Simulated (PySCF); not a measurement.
**Telling isomers of C₄H₈O apart by NMR**

Non-relativistic Hamiltonian, no solvent, single conformer, rapidly exchanging positions averaged. J couplings at B3LYP/pcJ-1 (spin–dipole term left out of most H,H and C,H couplings); GIAO PBE0/pcSseg-1 shieldings; coordinates at the GFN2-xTB level; PySCF.

δ = σ(ref) − σ, references computed at the same level: ¹H (σ = 31.72 ppm) and ¹³C (σ = 186.93 ppm) against TMS. Multiplet labels drop J under 1 Hz and among equivalent protons, and merge close values. Unscaled 3J(H,H) run several per cent high. Vicinal couplings that depend on rotamer populations or ring flexing (ring, CH–CH, X–H and H–F types) are those of the one conformer. Shifts are as computed. Against solution values, carbons near 30 ppm lie about +3 ppm off and those near 130 ppm about +5 ppm. Of 1211 compounds with measured shifts, 218 miss one by over three times the rms of a fit or turn the order of signals round; such compounds aren't used in these exercises. OH and NH positions are gas-phase values without hydrogen bonding to other molecules.

(1) Tabulate the signals of `C[C@@H]1O[C@H]1C`, `OC1CCC1`, `CC(C)C=O` and their relative energies.

(2) What is the quickest way to tell C[C@@H]1O[C@H]1C from CC(C)C=O?

(3) What is the quickest way to tell C[C@@H]1O[C@H]1C from OC1CCC1?

(4) What is the quickest way to tell OC1CCC1 from CC(C)C=O?

Results:

(1) 
| SMILES | carbon types | δC | δH | E rel. (kcal/mol) |
| --- | --- | --- | --- | --- |
| C[C@@H]1O[C@H]1C | 2×CH 2×CH3 | 52.4, 20.1 | 2.27 (m, 2H), 1.26 (m, 6H) | 15.4 |
| OC1CCC1 | 1×CH 3×CH2 | 69.9, 32.6, 12.0 | 4.54 (ttd, 1H), 2.30 (m, 2H), 2.06 (m, 2H), 1.81 (m, 1H), 1.63 (m, 1H), 0.63 (br s, 1H) | 14.9 |
| CC(C)C=O | 2×CH 2×CH3 | 209.8, 44.9, 18.1 | 9.61 (d, 1H), 2.11 (sept of d, 1H), 1.09 (d, 6H) | 0.0 |

Energies are electronic energies at PBE0/pcSseg-1 on these geometries, without zero-point or thermal terms, each for the one conformer computed, which needn't be the lowest.

(2) Count the carbon signals: 2 against 3. The first has an epoxide ring carbon (CH) at 52.4 ppm, the second an aldehyde carbonyl carbon (CH) at 209.8 ppm. In the proton spectra the most deshielded non-exchanging signals are 2.27 (m, 2H) and 9.61 (d, J = 6.1 Hz, 1H).

(3) Count the carbon signals: 2 against 3. The first has a methyl carbon (CH3) at 20.1 ppm, the second an sp3 CH2 in a ring at 32.6 ppm. Their most deshielded carbons lie at 52.4 and 69.9 ppm. In the proton spectra the most deshielded non-exchanging signals are 2.27 (m, 2H) and 4.54 (ttd, J = 8.2, 6.7, 1.3 Hz, 1H).

(4) Both give the same number of carbon signals, but DEPT or the intensities differ. The first has an sp3 CH2 in a ring at 32.6 ppm, the second an aldehyde carbonyl carbon (CH) at 209.8 ppm. Their most deshielded carbons lie at 69.9 and 209.8 ppm. In the proton spectra the most deshielded non-exchanging signals are 4.54 (ttd, J = 8.2, 6.7, 1.3 Hz, 1H) and 9.61 (d, J = 6.1 Hz, 1H).

Wall times with 13 atoms in the input: PBE0/pcSseg-1 NMR shielding (3 runs), 8.6 to 18 s each; B3LYP/pcJ-1 indirect spin-spin coupling (3 runs), 18 to 35 s each. They ran on one thread (processor not recorded). This isn't a like-for-like benchmark.
